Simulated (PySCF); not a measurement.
Frontier levels across methods

Species: C6H10.
Geometry (PBE0-D3(BJ)/def2-SVP, Å), atoms numbered from 1 in this order:
```xyz
16
C6H10 angstrom
C      2.5985    0.1328    0.1894
C      1.2719    0.0414    0.1998
C      0.2024    0.1822   -0.8595
C     -0.8324    0.3918    0.2780
C     -2.1415   -0.3613    0.2032
C      0.2365   -0.0934    1.2929
H      3.1772    0.0559    1.1144
H      3.1502    0.2926   -0.7416
H      0.3263    0.9871   -1.6008
H      0.0262   -0.7631   -1.4026
H     -1.0200    1.4686    0.4190
H     -1.9646   -1.4403    0.0618
H     -2.7605   -0.0106   -0.6380
H     -2.7304   -0.2367    1.1259
H      0.0735   -1.1459    1.5851
H      0.3867    0.4987    2.2092
```

Basis pcSseg-1 throughout (PySCF), one geometry. Isolated species at its PBE0-D3(BJ)/def2-SVP geometry (one conformer only).

Q: How do the orbital energies, the gap and the dipole change with the method?

A: 
```csv
method,kind,HOMO (eV),LUMO (eV),gap (eV),μ (D),SCF cycles
BLYP,GGA,-5.70,-0.53,5.17,0.67,14
OPBE,GGA,-5.82,-0.58,5.24,0.67,14
PBE,GGA,-5.85,-0.67,5.19,0.68,14
BP86,GGA,-5.95,-0.74,5.21,0.69,14
LDA,LDA,-5.98,-0.85,5.13,0.73,14
B97-2,global hybrid,-6.73,0.28,7.02,0.66,13
PBE0,global hybrid,-6.98,0.33,7.31,0.67,12
BHandHLYP,global hybrid,-7.95,1.43,9.39,0.66,12
CAM-B3LYP,range-separated hybrid,-8.31,1.48,9.79,0.66,12
wB97X-D,range-separated hybrid,-8.84,2.15,10.99,0.67,12
HF,Hartree–Fock,-9.40,4.06,13.45,0.68,10
LC-wPBE,range-separated hybrid,-9.71,2.63,12.34,0.66,12
```

The HOMO spans 4.01 eV, from BLYP down to LC-wPBE, and the gap runs from 5.13 eV (LDA) to 13.45 eV (HF). Over the methods BLYP (0 %), OPBE (0 %), PBE (0 %), BP86 (0 %), LDA (0 %), B97-2 (21 %), PBE0 (25 %), BHandHLYP (50 %), HF (100 %), a straight line through the gap against the share of exact exchange rises by 0.83 eV for each 10 % (correlation coefficient 1.000). The dipole ranges from 0.66 D (BHandHLYP) to 0.73 D (LDA). This basis has no diffuse functions.

The vertical ΔSCF ionisation energy at CAM-B3LYP/def2-SVPD is 9.15 eV; −ε(HOMO) comes closest to it with HF (9.40 eV).

Time and hardware: 12 timed runs behind this (inputs of 16 atoms) took 4.7 to 79 s of wall time each (median 16 s), on one thread of Arm Neoverse V2 (where recorded). For example: HF/pcSseg-1 NMR shielding, 4.7 s; LDA/pcSseg-1 NMR shielding, 12 s; wB97X-D/pcSseg-1 NMR shielding, 16 s; BP86/pcSseg-1 NMR shielding, 17 s; PBE0/pcSseg-1 NMR shielding, 20 s; TDDFT CAM-B3LYP/def2-SVPD, 79 s. This isn't a like-for-like benchmark. Some hosts were shared with other jobs, which can slow a run.
